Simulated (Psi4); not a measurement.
# MP2/6-311+G(d,p) (density fitting for correlation, ints tolerance 1e-12, sweep point 6) run of SiF2 (SMILES F[Si]F)

What is the vertical electron affinity of SiF2 at MP2/6-311+G** (density fitting for correlation, ints tolerance 1e-12, sweep point 6)? The job is set up through a Python script.

The calculation is run with Psi4 1.11.

4 further runs of the same task are left out: 4 set aside as unsound or not needed. Runs told in other sessions of the task aren't counted.

### Step 1. The system as given

SiF2 has 3 atoms, charge 0, and is taken as a singlet. SMILES: `F[Si]F`. The coordinates come from a PBE0-D4/def2-TZVP relaxation.

Bond lengths: F1–Si2 1.602 Å, Si2–F3 1.602 Å. Angles: F1–Si2–F3 100.6°.

### Step 2. The energy at MP2/6-311+G(d,p) (density fitting for correlation, ints tolerance 1e-12, sweep point 6)

The input, job.py:

```python
import psi4

psi4.set_memory(1600000000)
psi4.set_num_threads(1)
psi4.core.set_output_file('output.dat', False)

molecule = psi4.geometry("""
0 1
F      0.31426145     2.35611053     0.43350317
Si    -1.12419807    -0.08768329    -0.62379859
F      0.80993662    -2.26842724     0.19029542
units au
symmetry c1
""")

psi4.set_options({
    'puream': True,
    'scf_type': 'direct',
    'num_frozen_docc': 7,
    'ints_tolerance': 1e-12,
    'maxiter': 60,
})

result = psi4.energy("mp2/6-311+G**")
print(f'mp2/6-311+G** energy: {result:.10f} Eh')
```

Command:

```bash
$ python job.py
```

output.dat:

```text
[...]
  Running in c1 symmetry.
[...]
  Nuclear repulsion =  100.658413757844158
[...]
  Multiplicity = 1
[...]
  Nalpha       = 16
  Nbeta        = 16
[...]
    Number of basis functions: 74
[...]
   @DF-RHF iter   1:  -487.89848270049492   -8.69335e-01   6.10778e-03 DIIS/ADIIS
[...]
   @RHF iter  16:  -487.96164976668854   -1.70530e-12   4.65104e-09 DIIS
[...]
    Orbital Energies [Eh]
    ---------------------
    Doubly Occupied:
       1A    -68.883371     2A    -26.309394     3A    -26.309383
       4A     -6.222106     5A     -4.325694     6A     -4.323695
       7A     -4.323568     8A     -1.623562     9A     -1.600437
      10A     -0.801267    11A     -0.728789    12A     -0.705729
      13A     -0.692231    14A     -0.662304    15A     -0.649656
      16A     -0.412603
[...]
  @RHF Final Energy:  -487.96164976668854
   => Energetics <=
    Nuclear Repulsion Energy =            100.6584137578441585
    One-Electron Energy =                -880.0925490026631905
    Two-Electron Energy =                 291.4724854781304657
    Total Energy =                       -487.9616497666885380
[...]
 Multipole Moments:
 ------------------------------------------------------------------------------------
     Multipole            Electronic (a.u.)      Nuclear  (a.u.)        Total (a.u.)
 ------------------------------------------------------------------------------------
 L = 1.  Multiply by 2.5417464519 to convert [e a0] to [Debye]
 Dipole X            :          0.2244897           -0.8292942           -0.6048045
 Dipole Y            :          0.0153976           -0.0568279           -0.0414303
 Dipole Z            :         -0.0000000            0.0000000           -0.0000000
 Magnitude           :                                                    0.6062218
[...]
```

The script printed:

```text
mp2/6-311+G** energy: -488.4574107353 Eh
```

Run time: 1.9 s. Hardware: 1 thread of Intel Xeon 6975P-C (Granite Rapids), shared host; peak memory 0.2 GiB.

### Step 3. The doublet anion, same level

The input, f2si.py:

```python
import psi4

psi4.set_memory(1600000000)
psi4.set_num_threads(1)
psi4.set_output_file('output.dat', False)

mol = psi4.geometry("""
-1 2
F      0.31426145     2.35611053     0.43350317
Si    -1.12419807    -0.08768329    -0.62379859
F      0.80993662    -2.26842724     0.19029542
units bohr
symmetry c1
""")

options = {'basis': '6-311+G**', 'reference': 'uhf', 'puream': True, 'scf_type': 'direct', 'num_frozen_docc': 7, 'ints_tolerance': 1e-12, 'maxiter': 100}
psi4.set_options(options)

energy_value = psi4.energy('mp2')
print(f'mp2 energy: {energy_value:.10f} Eh')
for k, v in sorted(psi4.core.scalar_variables().items()):
    print(f'{k:45s} {v:18.10f}')
```

Command:

```bash
$ python f2si.py
```

output.dat:

```text
[...]
  Running in c1 symmetry.
[...]
  Nuclear repulsion =  100.658413757844158
[...]
  Multiplicity = 2
[...]
  Nalpha       = 17
  Nbeta        = 16
[...]
    Number of basis functions: 74
[...]
   @DF-UHF iter   1:  -487.87439582445745   -8.45248e-01   6.56074e-03 ADIIS/DIIS
[...]
   @UHF iter  21:  -487.95909974918970   -3.06954e-12   5.30643e-09 DIIS
[...]
   @S^2 Observed:                7.769918453E-01
[...]
    Orbital Energies [Eh]
    ---------------------
    Alpha Occupied:
       1A    -68.603995     2A    -26.076825     3A    -26.076816
       4A     -5.944823     5A     -4.053719     6A     -4.049794
       7A     -4.046765     8A     -1.397489     9A     -1.375490
      10A     -0.576509    11A     -0.503231    12A     -0.484166
      13A     -0.479251    14A     -0.456185    15A     -0.425024
      16A     -0.189576    17A     -0.016497
    Alpha Virtual:
      18A      0.200654    19A      0.204630    20A      0.228520
      21A      0.233587    22A      0.354182    23A      0.373551
      24A      0.483929    25A      0.503341    26A      0.507062
[...]
  @UHF Final Energy:  -487.95909974918970
   => Energetics <=
    Nuclear Repulsion Energy =            100.6584137578441585
    One-Electron Energy =                -887.9021375492042125
    Two-Electron Energy =                 299.2846240421703214
    Total Energy =                       -487.9590997491897042
  UHF NO Occupations:
  HONO-2 :   15  A 1.9998090
  HONO-1 :   16  A 1.9867616
  HONO-0 :   17  A 1.0000000
  LUNO+0 :   18  A 0.0132384
  LUNO+1 :   19  A 0.0001910
[...]
 Multipole Moments:
 ------------------------------------------------------------------------------------
     Multipole            Electronic (a.u.)      Nuclear  (a.u.)        Total (a.u.)
 ------------------------------------------------------------------------------------
 L = 1.  Multiply by 2.5417464519 to convert [e a0] to [Debye]
 Dipole X            :          1.6326382           -0.8292942            0.8033441
 Dipole Y            :          0.1118944           -0.0568279            0.0550664
 Dipole Z            :         -0.0000000            0.0000000           -0.0000000
 Magnitude           :                                                    0.8052292
[...]
```

On the terminal:

```text
mp2 energy: -488.4532656698 Eh
CURRENT CORRELATION ENERGY                         -0.4941659206
CURRENT ENERGY                                   -488.4532656698
CURRENT REFERENCE ENERGY                         -487.9590997492
CUSTOM SCS-MP2 CORRELATION ENERGY                  -0.4767634803
CUSTOM SCS-MP2 TOTAL ENERGY                      -488.4358632295
DD SOLVATION ENERGY                                 0.0000000000
HF KINETIC ENERGY                                 488.1067873788
HF POTENTIAL ENERGY                              -976.0658871280
HF TOTAL ENERGY                                  -487.9590997492
HF VIRIAL RATIO                                     1.9996974276
MP2 CORRELATION ENERGY                             -0.4941659206
MP2 DOUBLES ENERGY                                 -0.4941659206
MP2 OPPOSITE-SPIN CORRELATION ENERGY               -0.3600478924
MP2 SAME-SPIN CORRELATION ENERGY                   -0.1341180282
MP2 SINGLES ENERGY                                 -0.0000000000
MP2 TOTAL ENERGY                                 -488.4532656698
NUCLEAR REPULSION ENERGY                          100.6584137578
ONE-ELECTRON ENERGY                              -887.9021375492
PCM POLARIZATION ENERGY                             0.0000000000
PE ENERGY                                           0.0000000000
SCF ITERATION ENERGY                             -487.9590997492
SCF ITERATIONS                                     21.0000000000
SCF TOTAL ENERGY                                 -487.9590997492
SCS-MP2 CORRELATION ENERGY                         -0.4767634803
SCS-MP2 TOTAL ENERGY                             -488.4358632295
TWO-ELECTRON ENERGY                               299.2846240422
```

Wall time 2.4 s (1 thread of Intel Xeon 6975P-C (Granite Rapids), shared host); peak memory 0.2 GiB.

### Step 4. What came out

At MP2/6-311+G** (density fitting for correlation, ints tolerance 1e-12, sweep point 6), 7 core orbitals frozen:

```
                                                                 quantity          value
                                               singlet SiF2: total energy  -488.45741 Eh
                        singlet SiF2: HOMO energy (Hartree–Fock orbitals)      -11.23 eV
                        singlet SiF2: LUMO energy (Hartree–Fock orbitals)        0.47 eV
                      singlet SiF2: HOMO–LUMO gap (Hartree–Fock orbitals)       11.70 eV
                singlet SiF2: correlation energy (7 core orbitals frozen)     -495.8 mEh
                                              doublet anion: total energy  -488.45327 Eh
doublet anion: HOMO energy (Hartree–Fock orbitals) (highest over α and β)       -0.45 eV
 doublet anion: LUMO energy (Hartree–Fock orbitals) (lowest over α and β)        5.46 eV
               doublet anion: correlation energy (7 core orbitals frozen)     -494.2 mEh
                         doublet anion: ⟨S²⟩ of the reference determinant          0.777
                        vertical electron affinity (to the doublet anion)      -0.113 eV
```

In words: The anion lies 0.11 eV (2.6 kcal/mol) above the neutral: the electron isn't bound at this level, and such a value depends on the basis.
